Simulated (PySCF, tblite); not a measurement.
# Complex of sulfur difluoride and dimethyl sulfide

A gas-phase complex of sulfur difluoride and dimethyl sulfide; neutral, singlet. The structure comes from a short search (6 tight-binding starts) and was relaxed by PBE0-D3(BJ)/def2-SVPD; another way of binding may lie lower. No frequency run checks that it is a minimum.

Parts: 1 = sulfur difluoride (FSF), atoms 1–3; 2 = dimethyl sulfide (CSC), atoms 4–12.

```csv
atom,part,x (Å),y (Å),z (Å)
F1,1,-1.152,0.187,-0.517
S2,1,0.096,0.568,0.476
F3,1,0.790,-0.940,0.292
C4,2,0.364,3.507,1.600
S5,2,-0.980,2.980,0.529
C6,2,-0.330,3.493,-1.071
H7,2,0.559,4.581,1.477
H8,2,0.059,3.310,2.635
H9,2,1.279,2.936,1.373
H10,2,-0.280,4.588,-1.139
H11,2,0.661,3.045,-1.230
H12,2,-1.019,3.111,-1.835
```

| contact | kind (by geometry) | distance (Å) | angle (°) |
| --- | --- | --- | --- |
| S2···S5 | short chalcogen bond | 2.641 | 175 |

Interaction energies are complex less parts, with the parts frozen as they stand in it; counterpoise-corrected, in kcal/mol (PySCF).

(1) How strongly do the parts interact, level by level?

(2) What holds them together? Decompose the wB97M-D3(BJ)/def2-SVPD energy: frozen parts, their antisymmetrised product, then relaxation.

The parts were also relaxed and run alone, at the levels used for the complex: shieldings by PBE0/pcSseg-1; core levels by delta-SCF with SCAN, pcX-2 on the ionised atom and pcseg-1 elsewhere, spin-free X2C (2p3/2 is the spin-free 2p value less a third of a first-order spin-orbit splitting).

(3) What does binding change?

## Answers

(1) 
```tsv
level	interaction	superposition error removed
wB97M-D3(BJ)/def2-SVPD	-7.96	-2.02
PBE0-D3(BJ)/def2-SVPD	-11.88	-2.15
```

(2) electrostatic -31.0, Pauli repulsion +48.2, orbital relaxation -24.5, dispersion correction -2.7 kcal/mol, which sum to the value before the counterpoise correction; the Pauli term holds the exchange-correlation of the frozen density too. Of the attraction, 53 % is electrostatic, 42 % is orbital relaxation, 5 % is dispersion correction.

(3) 
```tsv
property	alone	in the complex	change
F3–S2 bond (Å)	1.621	1.670	+0.049
shielding of S2 (ppm)	-958.0	-660.7	+297.3
shielding of S5 (ppm)	594.8	552.2	-42.6
shielding of F3 (ppm)	357.6	260.4	-97.2
F1 1s core level (eV)	693.80	692.17	-1.63
S2 2p3/2 core level (eV)	174.13	171.78	-2.34
S5 2p3/2 core level (eV)	169.17	170.04	+0.87
```

Cost: 5 timed runs behind this (inputs of 12 atoms) took 13 to 35 s of wall time each (median 18 s), on one thread of Intel Xeon 6975P-C. Of these: PBE0/pcSseg-1 NMR shielding in PySCF, 13 s. The hosts were shared with other jobs, which can slow a run.
